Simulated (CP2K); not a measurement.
# C3H6O3 (1,3,5-trioxane): revPBE-D3(BJ)/TZV2P-MOLOPT-PBE-GTH (core potential)

What is the energy change on altering one bond length of C3H6O3 (1,3,5-trioxane) at revPBE-D3(BJ)/TZV2P-MOLOPT-PBE-GTH (core potential)? 

The results are computed with CP2K 2026.2.

2 further runs of the same task are left out: 1 that didn't finish, 1 set aside as unsound or not needed.

## Step 1: The system as given

The species is C3H6O3 (12 atoms), meant as a singlet with charge 0. As SMILES, `C1OCOCO1`. Geometry: relaxed at PBE0-D4/def2-TZVP. The six-membered ring is boat-like, not the chair, which as a rule lies lower.

Bond lengths: C1–O2 1.406 Å, O2–C3 1.406 Å, C3–O4 1.398 Å, O4–C5 1.404 Å, C1–O6 1.398 Å, C5–O6 1.404 Å, C1–H7 1.100 Å, C1–H8 1.090 Å, C3–H9 1.090 Å, C3–H10 1.100 Å, C5–H11 1.097 Å, C5–H12 1.097 Å. Some angles: C1–O2–C3 110.4°, O2–C1–O6 110.7°, O2–C3–O4 110.7°, C3–O4–C5 110.4°, O4–C5–O6 110.9°, C1–O6–C5 110.4°, O2–C1–H7 109.9°, O2–C1–H8 108.0°, O6–C1–H7 110.3°, O6–C1–H8 107.8°.

## Step 2: A single-point energy at revPBE-D3(BJ)/TZV2P-MOLOPT-PBE-GTH (core potential)

job.inp reads:

```
&global
  project job
  run_type ENERGY
  print_level MEDIUM
&end global

&force_eval
  method QUICKSTEP
  &dft
    basis_set_file_name BASIS_MOLOPT_UZH
    potential_file_name POTENTIAL_UZH
    &qs
      method GPW
      eps_default 1.0E-10
    &end qs
    ! plane-wave cutoff in Ry
    &mgrid
      cutoff 400
      rel_cutoff 50
      ngrids 4
    &end mgrid
    &poisson
      periodic NONE
      poisson_solver MULTIPOLE
    &end poisson
    ! self-consistent field
    &scf
      scf_guess ATOMIC
      eps_scf 1.0E-06
      max_scf 80
      added_mos 3
      &diagonalization
        algorithm STANDARD
      &end diagonalization
      &mixing
        method DIRECT_P_MIXING
        alpha 0.4
      &end mixing
    &end scf
    &xc
      &xc_functional
        &pbe
          parametrization REVPBE
        &end pbe
      &end xc_functional
      &vdw_potential
        potential_type PAIR_POTENTIAL
        &pair_potential
          type DFTD3(BJ)
          parameter_file_name dftd3.dat
          reference_functional revPBE
          r_cutoff 15
        &end pair_potential
      &end vdw_potential
    &end xc
    &print
      &moments
        periodic F
        reference COM
        max_moment 1
      &end moments
      &mo ON
        energies T
        occupation_numbers T
        ndigits 6
        &each
          qs_scf 0
        &end each
        add_last NUMERIC
      &end mo
      &hirshfeld OFF
      &end hirshfeld
    &end print
  &end dft
  &subsys
    ! box in angstrom
    &cell
      abc 10.9 10.1 10.5
      periodic NONE
    &end cell
    &coord
      C     -0.908600    -0.603100     0.776800
      O      0.282700    -0.252400     1.436900
      C      1.174400     0.367100     0.543000
      O      1.015900    -0.147200    -0.747600
      C     -0.237900     0.214400    -1.266900
      O     -1.194600     0.309800    -0.243100
      H     -0.823100    -1.619600     0.365200
      H     -1.720800    -0.556600     1.501700
      H      2.189000     0.139800     0.869000
      H      1.009000     1.454600     0.542700
      H     -0.501500    -0.561900    -1.995500
      H     -0.207400     1.199600    -1.748200
    &end coord
    &topology
      &center_coordinates
      &end center_coordinates
    &end topology
    &kind C
      basis_set TZV2P-MOLOPT-PBE-GTH-q4
      potential GTH-PBE-q4
    &end kind
    &kind O
      basis_set TZV2P-MOLOPT-PBE-GTH-q6
      potential GTH-PBE-q6
    &end kind
    &kind H
      basis_set TZV2P-MOLOPT-PBE-GTH-q1
      potential GTH-PBE-q1
    &end kind
  &end subsys
&end force_eval
```

Command:

```sh
$ OMP_NUM_THREADS=1 cp2k.psmp job.inp > job.out
```

What it wrote:

```text
CP2K| version string:                                       CP2K version 2026.2
[...]
 GLOBAL| Method name                                                        CP2K
[...]
 GLOBAL| Run type                                                         ENERGY
[...]
 DFT| Spin restricted Kohn-Sham (RKS) calculation                            RKS
 DFT| Multiplicity                                                             1
[...]
 DFT| Charge                                                                   0
[...]
 FUNCTIONAL| PBE:
[...]
 QS| Method:                                                                 GPW
[...]
 QS| Density cutoff [a.u.]:                                                200.0
[...]
 QS| Relative density cutoff [a.u.]:                                        25.0
[...]
                             - Atoms:                                         12
[...]
                             - Spherical basis functions:                    258
[...]
 Number of electrons:                                                         36
[...]
     1 P_Mix/Diag. 0.40E+00    1.3     0.82638126       -68.7012731531 -6.87E+01
[...]
    14 DIIS/Diag.  0.44E-06    1.4     0.00000053       -68.7583241583 -7.96E-13
  *** SCF run converged in    14 steps ***
[...]
  Overlap energy of the core charge distribution:               0.00000168644751
  Self energy of the core charge distribution:               -173.05797137842004
  Core Hamiltonian energy:                                     51.52167950282754
  Hartree energy:                                              70.89802128077440
  Exchange-correlation energy:                                -18.09770378517207
  Dispersion energy:                                           -0.02235146479125
  Total energy:                                               -68.75832415833389
[...]
                     Mulliken Population Analysis
 #  Atom  Element  Kind  Atomic population                           Net charge
       1     C        1          3.474722                              0.525278
       2     O        2          6.480841                             -0.480841
       3     C        1          3.473828                              0.526172
       4     O        2          6.512479                             -0.512479
       5     C        1          3.441580                              0.558420
       6     O        2          6.512636                             -0.512636
       7     H        3          1.044920                             -0.044920
       8     H        3          0.990907                              0.009093
       9     H        3          0.991085                              0.008915
      10     H        3          1.044882                             -0.044882
      11     H        3          1.015980                             -0.015980
      12     H        3          1.016140                             -0.016140
[...]
  Dipole moment [Debye]
    X= -0.1306584E+00 Y=  0.1231405E+00 Z= -0.7012262E+00  Total=      0.7238462
 ENERGY| Total FORCE_EVAL ( QS ) energy [hartree]            -68.758324158333892
[...]
```

Wall time 21 s (1 thread of Arm Neoverse V2, shared host); peak memory 0.9 GiB.

## Step 3: The distorted shape

gas.inp reads:

```
&GLOBAL
  PROJECT gas
  RUN_TYPE ENERGY
  PRINT_LEVEL MEDIUM
&END GLOBAL

&FORCE_EVAL
  METHOD QS
  &DFT
    BASIS_SET_FILE_NAME BASIS_MOLOPT_UZH
    POTENTIAL_FILE_NAME POTENTIAL_UZH
    &QS
      METHOD GPW
      EPS_DEFAULT 1.0E-10
    &END QS
    ! plane-wave cutoff in Ry
    &MGRID
      CUTOFF 400
      REL_CUTOFF 50
      NGRIDS 4
    &END MGRID
    ! cluster boundary conditions
    &POISSON
      PERIODIC NONE
      POISSON_SOLVER MULTIPOLE
    &END POISSON
    ! SCF settings
    &SCF
      SCF_GUESS ATOMIC
      EPS_SCF 1.0E-06
      MAX_SCF 40
      &OT
        MINIMIZER CG
        PRECONDITIONER FULL_SINGLE_INVERSE
      &END OT
      &OUTER_SCF
        EPS_SCF 1.0E-06
        MAX_SCF 10
      &END OUTER_SCF
    &END SCF
    &XC
      &XC_FUNCTIONAL
        &PBE
          PARAMETRIZATION REVPBE
        &END PBE
      &END XC_FUNCTIONAL
      &VDW_POTENTIAL
        POTENTIAL_TYPE PAIR_POTENTIAL
        &PAIR_POTENTIAL
          TYPE DFTD3(BJ)
          PARAMETER_FILE_NAME dftd3.dat
          REFERENCE_FUNCTIONAL revPBE
          R_CUTOFF 15
        &END PAIR_POTENTIAL
      &END VDW_POTENTIAL
    &END XC
    ! extra output
    &PRINT
      &MOMENTS
        PERIODIC F
        REFERENCE COM
        MAX_MOMENT 1
      &END MOMENTS
      &MO_CUBES
        NLUMO 3
        NHOMO -1
        WRITE_CUBE F
      &END MO_CUBES
      &HIRSHFELD OFF
      &END HIRSHFELD
    &END PRINT
  &END DFT
  ! atoms, cell and kinds
  &SUBSYS
    &CELL
      ABC 10.9 11.3 10.5
      PERIODIC NONE
    &END CELL
    &COORD
      SCALED T
      C    0.39516514   0.50790279   0.59749524
      O    0.50445872   0.53893819   0.66036190
      C    0.58626606   0.59376119   0.57522857
      O    0.57172477   0.54824792   0.45231429
      C    0.45669725   0.58024792   0.40285714
      O    0.36892661   0.58869040   0.50036190
      H    0.41242202   0.30999987   0.51125514
      H    0.32065138   0.51201783   0.66653333
      H    0.67934862   0.57364615   0.60627619
      H    0.57109174   0.69000013   0.57520000
      H    0.43251376   0.51154881   0.33346667
      H    0.45949541   0.66743376   0.35701905
    &END COORD
    &KIND C
      BASIS_SET TZV2P-MOLOPT-PBE-GTH-q4
      POTENTIAL GTH-PBE-q4
    &END KIND
    &KIND O
      BASIS_SET TZV2P-MOLOPT-PBE-GTH-q6
      POTENTIAL GTH-PBE-q6
    &END KIND
    &KIND H
      BASIS_SET TZV2P-MOLOPT-PBE-GTH-q1
      POTENTIAL GTH-PBE-q1
    &END KIND
  &END SUBSYS
&END FORCE_EVAL
```

Command:

```sh
$ OMP_NUM_THREADS=1 cp2k.psmp -i gas.inp -o gas.out
```

What it wrote (excerpt; [...] marks lines left out):

```text
CP2K| version string:                                       CP2K version 2026.2
[...]
 GLOBAL| Method name                                                        CP2K
[...]
 GLOBAL| Run type                                                         ENERGY
[...]
 DFT| Spin restricted Kohn-Sham (RKS) calculation                            RKS
 DFT| Multiplicity                                                             1
[...]
 DFT| Charge                                                                   0
[...]
 FUNCTIONAL| PBE:
[...]
 QS| Method:                                                                 GPW
[...]
 QS| Density cutoff [a.u.]:                                                200.0
[...]
 QS| Relative density cutoff [a.u.]:                                        25.0
[...]
                             - Atoms:                                         12
[...]
                             - Spherical basis functions:                    258
[...]
 Number of electrons:                                                         36
[...]
     1 OT CG       0.80E-01    1.4     0.09464386       -65.4455826700 -6.54E+01
[...]
    24 OT CG       0.13E+00    1.6     0.00000082       -68.6210845839 -4.86E-10
  *** SCF run converged in    24 steps ***
[...]
  Overlap energy of the core charge distribution:               0.00000144100667
  Self energy of the core charge distribution:               -173.05797137842004
  Core Hamiltonian energy:                                     51.02934944235776
  Hartree energy:                                              71.30454891591583
  Exchange-correlation energy:                                -17.87447746594652
  Dispersion energy:                                           -0.02253553884067
  Total energy:                                               -68.62108458392697
[...]
                     Mulliken Population Analysis
 #  Atom  Element  Kind  Atomic population                           Net charge
       1     C        1          3.571592                              0.428408
       2     O        2          6.432666                             -0.432666
       3     C        1          3.460087                              0.539913
[...]
  Dipole moment [Debye]
    X=  0.5542956E+00 Y=  0.3036895E+01 Z= -0.2334107E+00  Total=      3.0958771
[...]
 HOMO - LUMO gap [eV] :    2.053530
 ENERGY| Total FORCE_EVAL ( QS ) energy [hartree]            -68.621084583926972
[...]
```

Wall time 61 s (1 thread of Arm Neoverse V2, shared host); peak memory 0.94 GiB.

## Step 4: Results

Level: revPBE-D3(BJ)/TZV2P-MOLOPT-PBE-GTH (core potential).

| quantity | value |
| --- | --- |
| first shape: total energy | -68.75832 Eh |
| first shape: dipole moment | 0.72 D |
| first shape: HOMO energy | -5.96 eV |
| first shape: LUMO energy | 1.07 eV |
| first shape: HOMO–LUMO gap | 7.03 eV |
| first shape: dispersion energy | -58.68 kJ/mol |
| distorted shape: total energy | -68.62108 Eh |
| distorted shape: dipole moment | 3.10 D |
| distorted shape: HOMO energy | -5.25 eV |
| distorted shape: LUMO energy | -3.19 eV |
| distorted shape: HOMO–LUMO gap | 2.05 eV |
| distorted shape: dispersion energy | -59.17 kJ/mol |
| energy change with the C1–H7 bond stretched from 1.100 to 2.420 Å | 3.734 eV |

What this shows: One bond (distorted shape) is far stretched, which a spin-restricted single reference describes badly; a broken-symmetry solution may lie lower. With the C1–H7 bond stretched from 1.100 to 2.420 Å the energy rises by 3.73 eV (360 kJ/mol). The first shape isn't relaxed at this level, so the change isn't measured from a minimum. A restricted reference can't describe the breaking bond well at this length.
